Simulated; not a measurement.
**Rock-salt MgSe: width of the whole s-p valence band by level of theory**

No measured band width is used here; two of the levels are run at the measured cell, the others at their own relaxed cells.

**Question.** Put these levels in order of the width of the whole s-p valence band that they give for rock-salt MgSe, smallest first: Hartree–Fock, LC-ωPBE, PBE-D3(BJ), dielectric-dependent PBE hybrid, rVV10.

**Answer.** rVV10 (12.75 eV), PBE-D3(BJ) (13.03 eV), dielectric-dependent PBE hybrid (13.71 eV), LC-ωPBE (16.02 eV), Hartree–Fock (17.75 eV)

Unless a cell is named, each level is at its own relaxed cell (PBE-D3(BJ) 19.94, rVV10 21.14, LC-ωPBE 19.95 Å³/atom).

Widths are read from band energies on the run's k points.  Values are at the level's own relaxed cell; dielectric-dependent PBE hybrid at the measured cell; Hartree–Fock at the measured cell. Cutoffs and k meshes differ between the levels. The program's density-functional and Hartree–Fock values are scalar-relativistic unless marked +SOC, with PAW data made under PBE.
